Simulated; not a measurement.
**How the smallest direct gap on the k points sampled of B20 (FeSi-type) RuSi moves with the method**

No measured value is used here.

```csv
level (code),value (eV)
LDA+SOC,0.25
BLYP,0.34
PBE+SOC,0.26
PBEsol+SOC,0.26
RPBE,0.34
r²SCAN+SOC,…
CAM-B3LYP,3.31
HSE06+SOC,0.74
LC-ωPBE,5.21
PBE0+SOC,1.40
r²SCANh,…
Hartree–Fock,6.71
```

Task: Some entries are withheld; supply them.

Result: 
- r²SCAN+SOC, value (eV): 0.32
- r²SCANh, value (eV): 0.83

At these levels the smallest gap is indirect and lower: LDA+SOC 0.14, BLYP 0.21, PBE+SOC 0.16, PBEsol+SOC 0.15, RPBE 0.23, r²SCAN+SOC 0.22, CAM-B3LYP 3.26, HSE06+SOC 0.67, LC-ωPBE 5.16, PBE0+SOC 1.34, r²SCANh 0.72, Hartree–Fock 6.56 eV. Computed values are for a static lattice. Levels without +SOC have no spin–orbit coupling; where heavier elements are present it shifts gaps, mostly down, and can invert bands.  All values are at the same published cell (a = 4.7059 Å, atoms relaxed with PBEsol), not relaxed at each level. Cutoffs and k meshes differ between the levels. The program's density-functional and Hartree–Fock values are scalar-relativistic unless marked +SOC, with PAW data made under PBE.
